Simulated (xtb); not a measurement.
# GFN2-xTB run of H3S+ (SMILES [SH3+])

What is the vertical singlet–triplet gap of H3S+ at GFN2-xTB? 

Program for the calculation: xtb 6.7.1.

2 further runs of the same task are left out: 2 set aside as unsound or not needed.

## (1) The system as given

The species is H3S+ (4 atoms), meant as a singlet with charge +1. SMILES: `[SH3+]`. The coordinates come from a GFN2-xTB relaxation.

Bond lengths: S1–H2 1.356 Å, S1–H3 1.355 Å, S1–H4 1.355 Å. Angles: H2–S1–H3 93.7°, H2–S1–H4 93.7°, H3–S1–H4 93.7°.

## (2) Energy and forces at GFN2-xTB

The input, struc.tmol:

```
$coord
      0.569979193710     -0.190692263236     -0.842723365277  s
      1.602525548205      0.530861862930      1.387720379619  h
     -0.933808164484     -1.961403436533      0.236272457362  h
     -1.238715474692      1.621233836839     -0.781288368965  h
$end
```

Launch:

```console
$ xtb struc.tmol -c 1 --grad -P 1 | tee out.txt
```

The log of the run:

```text
* xtb version 6.7.1
[...]
          :  # basis functions                  13          :
[...]
          :  # electrons                         8          :
[...]
          :  Hamiltonian                  GFN2-xTB          :
[...]
          :  net charge                          1          :
          :  unpaired electrons                  0          :
[...]
   *** convergence criteria satisfied after 8 iterations ***
[...]
         ::                     SUMMARY                     ::
         :::::::::::::::::::::::::::::::::::::::::::::::::::::
         :: total energy              -4.273387067866 Eh    ::
         :: gradient norm              0.000263460327 Eh/a0 ::
         :: HOMO-LUMO gap              7.764284161393 eV    ::
         ::.................................................::
         :: SCC energy                -4.297027890534 Eh    ::
         :: -> isotropic ES            0.140590983592 Eh    ::
         :: -> anisotropic ES         -0.003137520418 Eh    ::
         :: -> anisotropic XC          0.001325214024 Eh    ::
         :: -> dispersion             -0.000412867716 Eh    ::
         :: repulsion energy           0.023640822668 Eh    ::
         :: add. restraining           0.000000000000 Eh    ::
         :: total charge               1.000000000000 e     ::
         :::::::::::::::::::::::::::::::::::::::::::::::::::::
[...]
         4        2.0000           -0.7528532             -20.4862 (HOMO)
         5                         -0.4675210             -12.7219 (LUMO)
[...]
     #   Z          covCN         q      C6AA      α(0)
     1  16 s        2.763     0.252   131.188    19.277
     2   1 h        0.921     0.249     0.880     1.467
     3   1 h        0.921     0.249     0.880     1.467
     4   1 h        0.921     0.249     0.880     1.467
[...]
     #   Z sym  total        # sym  WBO       # sym  WBO       # sym  WBO
 ---------------------------------------------------------------------------
     1  16 s    2.798 --     3 h    0.933     4 h    0.933     2 h    0.933
     2   1 h    0.938 --     1 s    0.933
     3   1 h    0.938 --     1 s    0.933
     4   1 h    0.938 --     1 s    0.933
 ---------------------------------------------------------------------------
[...]
molecular dipole:
                 x           y           z       tot (Debye)
 q only:        0.002      -0.001      -0.002
   full:       -0.065       0.022       0.095       0.298
molecular quadrupole (traceless):
[...]
          | TOTAL ENERGY               -4.273387067866 Eh   |
          | GRADIENT NORM               0.000263460327 Eh/α |
          | HOMO-LUMO GAP               7.764284161393 eV   |
           -------------------------------------------------
[...]
```

Standard error:

```text
normal termination of xtb
```

Wall time 0.064 s (1 thread of Intel Xeon Platinum 8488C (Sapphire Rapids), shared host).

## (3) The triplet

The input, .CHRG:

```
1
```

The input, .UHF:

```
2
```

The input, mol.xyz:

```xyz
4
H3S
S      0.301620    -0.100910    -0.445950
H      0.848020     0.280920     0.734350
H     -0.494150    -1.037930     0.125030
H     -0.655500     0.857920    -0.413440
```

Launch:

```console
$ xtb mol.xyz --grad --json --gfn2 > mol.out
```

The log of the run:

```text
* xtb version 6.7.1
[...]
          :  # basis functions                  13          :
[...]
          :  # electrons                         8          :
[...]
          :  Hamiltonian                  GFN2-xTB          :
[...]
          :  net charge                          1          :
          :  unpaired electrons                  2          :
[...]
   *** convergence criteria satisfied after 12 iterations ***
[...]
         ::                     SUMMARY                     ::
         :::::::::::::::::::::::::::::::::::::::::::::::::::::
         :: total energy              -3.982515299784 Eh    ::
         :: gradient norm              0.085733818152 Eh/a0 ::
         :: HOMO-LUMO gap              0.000249465497 eV    ::
         ::.................................................::
         :: SCC energy                -4.006156122453 Eh    ::
         :: -> isotropic ES            0.144890755079 Eh    ::
         :: -> anisotropic ES          0.002810814407 Eh    ::
         :: -> anisotropic XC          0.003902381663 Eh    ::
         :: -> dispersion             -0.000424886022 Eh    ::
         :: repulsion energy           0.023640822669 Eh    ::
         :: add. restraining           0.000000000000 Eh    ::
         :: total charge               1.000000000000 e     ::
         :::::::::::::::::::::::::::::::::::::::::::::::::::::
[...]
         5        0.5012           -0.4731077             -12.8739 (HOMO)
         6        0.4988           -0.4730985             -12.8737 (LUMO)
[...]
     #   Z          covCN         q      C6AA      α(0)
     1  16 S        2.763     0.294   129.646    19.164
     2   1 H        0.921     0.235     0.936     1.513
     3   1 H        0.921     0.235     0.936     1.513
     4   1 H        0.921     0.235     0.936     1.513
[...]
     #   Z sym  total        # sym  WBO       # sym  WBO       # sym  WBO
 ---------------------------------------------------------------------------
     1  16 S    2.221 --     4 H    0.741     3 H    0.740     2 H    0.740
     2   1 H    0.821 --     1 S    0.740
     3   1 H    0.821 --     1 S    0.740
     4   1 H    0.822 --     1 S    0.741
 ---------------------------------------------------------------------------
[...]
molecular dipole:
                 x           y           z       tot (Debye)
 q only:        0.033      -0.011      -0.049
   full:       -0.010       0.003       0.016       0.048
molecular quadrupole (traceless):
[...]
          | TOTAL ENERGY               -3.982515299784 Eh   |
          | GRADIENT NORM               0.085733818152 Eh/α |
          | HOMO-LUMO GAP               0.000249465497 eV   |
           -------------------------------------------------
[...]
```

Standard error:

```text
normal termination of xtb
```

It took 0.053 s on 1 thread of Intel Xeon Platinum 8488C (Sapphire Rapids), shared host.

## (4) Summary of results

Level: GFN2-xTB.

```
                                        quantity         value
                           singlet: total energy   -4.27339 Eh
                            singlet: HOMO energy     -20.49 eV
                            singlet: LUMO energy     -12.72 eV
                          singlet: HOMO–LUMO gap       7.76 eV
                      singlet: dispersion energy  -1.08 kJ/mol
               singlet: largest force on an atom    0.011 eV/Å
         singlet: mean polarisability (D4 model)    23.7 bohr³
                           triplet: total energy   -3.98252 Eh
            triplet: HOMO energy (partly filled)     -12.87 eV
                            triplet: LUMO energy     -12.87 eV
                      triplet: dispersion energy  -1.12 kJ/mol
               triplet: largest force on an atom    2.399 eV/Å
         triplet: mean polarisability (D4 model)    23.7 bohr³
vertical energy of the triplet above the singlet      7.915 eV
```

**Reading.** The method runs without spin polarisation, so open shells lack the exchange term that lowers high spin: such gaps come out too high and can have the wrong sign. At this shape the triplet lies 7.92 eV (183 kcal/mol) above the singlet.
